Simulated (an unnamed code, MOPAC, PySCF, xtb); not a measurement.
Dimer: H2O (SMILES O) (first 3 atoms) with CH4 (SMILES C); geometry from B3LYP-D3(BJ)/def2-TZVP, rigid monomers moved along the line of their centres of mass till H3···C4 is 2.49 Å.
(charge 0, multiplicity 1):
```xyz
8

O     -0.11786     0.47641    -0.54996
H      0.71182     0.02538    -0.36267
H     -0.44368     0.75883     0.31091
C     -0.01783    -0.06644     2.61848
H      0.99030     0.24756     2.34956
H     -0.68138     0.79842     2.61872
H     -0.37852    -0.80754     1.90638
H     -0.00342    -0.50236     3.61605
```

```json
[
 {"level": "AM1", "interaction energy (kcal/mol)": "-0.94", "minus CCSD(T)/CBS(aug-cc-pVDZ, aug-cc-pVTZ)": "-0.57", "cost": "-"},
 {"level": "GFN2-xTB", "interaction energy (kcal/mol)": "-0.53", "minus CCSD(T)/CBS(aug-cc-pVDZ, aug-cc-pVTZ)": "-0.16", "cost": "-"},
 {"level": "HF/STO-3G (no counterpoise)", "interaction energy (kcal/mol)": "1.39", "minus CCSD(T)/CBS(aug-cc-pVDZ, aug-cc-pVTZ)": "1.76", "cost": "-"},
 {"level": "HF/6-31G*", "interaction energy (kcal/mol)": "1.53", "minus CCSD(T)/CBS(aug-cc-pVDZ, aug-cc-pVTZ)": "1.91", "cost": "-"},
 {"level": "PBE-D3(BJ)/def2-TZVPPD", "interaction energy (kcal/mol)": "-0.54", "minus CCSD(T)/CBS(aug-cc-pVDZ, aug-cc-pVTZ)": "-0.17", "cost": "×1"},
 {"level": "r2SCAN/def2-TZVPPD", "interaction energy (kcal/mol)": "-0.40", "minus CCSD(T)/CBS(aug-cc-pVDZ, aug-cc-pVTZ)": "-0.02", "cost": "×2"},
 {"level": "r2SCAN-D4/def2-TZVPPD", "interaction energy (kcal/mol)": "-0.57", "minus CCSD(T)/CBS(aug-cc-pVDZ, aug-cc-pVTZ)": "-0.19", "cost": "×2"},
 {"level": "B3LYP/3-21G (no counterpoise)", "interaction energy (kcal/mol)": "-1.87", "minus CCSD(T)/CBS(aug-cc-pVDZ, aug-cc-pVTZ)": "-1.50", "cost": "-"},
 {"level": "B3LYP-D3(BJ)/def2-TZVPPD", "interaction energy (kcal/mol)": "-0.24", "minus CCSD(T)/CBS(aug-cc-pVDZ, aug-cc-pVTZ)": "0.13", "cost": "×2"},
 {"level": "wB97X-V/def2-TZVPPD", "interaction energy (kcal/mol)": "-0.27", "minus CCSD(T)/CBS(aug-cc-pVDZ, aug-cc-pVTZ)": "0.10", "cost": "×3"},
 {"level": "MP2/6-31G* (no counterpoise)", "interaction energy (kcal/mol)": "-0.57", "minus CCSD(T)/CBS(aug-cc-pVDZ, aug-cc-pVTZ)": "-0.19", "cost": "-"},
 {"level": "CCSD/aug-cc-pVDZ", "interaction energy (kcal/mol)": "0.44", "minus CCSD(T)/CBS(aug-cc-pVDZ, aug-cc-pVTZ)": "0.81", "cost": "-"},
 {"level": "CCSD(T)/aug-cc-pVTZ", "interaction energy (kcal/mol)": "-0.21", "minus CCSD(T)/CBS(aug-cc-pVDZ, aug-cc-pVTZ)": "0.16", "cost": "×300*"},
 {"level": "CCSD(T)/CBS(aug-cc-pVDZ, aug-cc-pVTZ)", "interaction energy (kcal/mol)": "-0.37", "minus CCSD(T)/CBS(aug-cc-pVDZ, aug-cc-pVTZ)": "0.00", "cost": "×300*"}
]
```

 The comparison column counts from a level with limits of its own.

The rows run from -1.87 (B3LYP/3-21G (no counterpoise)) to 1.53 kcal/mol (HF/6-31G*). The dispersion term adds -0.17 in r2SCAN-D4.

Interaction energies are E(AB) − E(A) − E(B) at the monomers' geometry in the complex; basis-set methods are counterpoise corrected. Rows marked so take none.

Correlated levels freeze the cores. CBS(a, b) extrapolates the correlation energy as X⁻³ and adds the Hartree–Fock energy of set b. Rows in 3-21G, 6-31G*, STO-3G carry no dispersion term and start afresh at each structure (6-31G* with six Cartesian d functions). MP2/6-31G* freezes PySCF's default core. The state that AM1 reach isn't checked.

Programs: unnamed code; MOPAC for AM1 (differences of heats of formation); PySCF for 3-21G rows, 6-31G* rows, STO-3G rows, the dispersion terms; xtb for the GFN methods. Each number belongs to the level named beside it.

Costs are rough ratios of core time to PBE/def2-TZVPPD (about 2.8 s over the structures, on one shared machine); a dash marks a level with no comparable run of its own. A star marks coupled-cluster runs past 200 virtual orbitals, where the program's memory plan changes under this machine's limit, so their costs aren't comparable with smaller runs.
